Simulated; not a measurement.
The input, for the program:

```yaml
crystal:
  periodic: [false, false, false]
  atoms:
    - {symbol: N, position_ang: [0.000000, -0.685331, 1.792532]}
    - {symbol: Si, position_ang: [0.000000, 0.589517, 0.656379]}
    - {symbol: P, position_ang: [0.000000, -0.257823, -1.341581]}
    - {symbol: H, position_ang: [0.000000, 1.019996, -1.972718]}
basis:
  gaussian: {orbitals: 6-31G, fitting: {mean_field: def2-universal-jkfit}}
total_charge: 1
magnetization: {spin_polarized: true, initial_magnetization: 2}
correlation: {method: ccsdt, electrons: valence, diis_vectors: 2}
```

```sh
$ dft run in.yaml --threads 1 --pin off --events-out ev --progress --plain --max-ram 2393MiB
```

Output:

```
351 factors; integrals over basis functions are off by at most 8.8e-2 eV
mean field evaluation 1: about -18603.9730 eV, gradient 4.1e1 eV
mean field evaluation 2: about -18582.2683 eV, gradient 6.7e1 eV
mean field evaluation 4: about -18615.2126 eV, gradient 2.6e0 eV
mean field evaluation 8: about -18615.5665 eV, gradient 2.4e0 eV
mean field evaluation 16: about -18616.9230 eV, gradient 2.1e-5 eV
mean field evaluation 32: about -18615.7085 eV, gradient 6.2e0 eV
mean field evaluation 64: about -18616.5060 eV, gradient 1.8e0 eV
mean field evaluation 96: about -18616.6393 eV, gradient 8.0e-1 eV
mean field evaluation 128: about -18613.7182 eV, gradient 4.2e0 eV
mean field evaluation 160: about -18616.7094 eV, gradient 3.4e0 eV
...
cycle  63  -5.96956764 eV  change    4.2e-6 eV  update   3.2e-6
cycle  64  -5.96956468 eV  change    3.0e-6 eV  update   2.8e-6
cycle  65  -5.96956232 eV  change    2.4e-6 eV  update   2.4e-6
cycle  66  -5.96956109 eV  change    1.2e-6 eV  update   2.1e-6
cycle  67  -5.96956004 eV  change    1.1e-6 eV  update   1.9e-6
cycle  68  -5.96956003 eV  change    1.1e-8 eV  update   1.7e-6
cycle   1  -5.96956058 eV  update   1.4e-6
cycle   2  -5.96956093 eV  change   -3.5e-7 eV  update   1.4e-6
cycle   3  -5.96956669 eV  change   -5.8e-6 eV  update   1.2e-6
cycle   4  -5.96956693 eV  change   -2.4e-7 eV  update   2.9e-7
Total energy: -18622.36624365 eV, -684.3593367608 hartree
```

Ran on 1 thread of Arm Neoverse V2, shared host: 20 s wall, 0.25 GiB peak host memory.
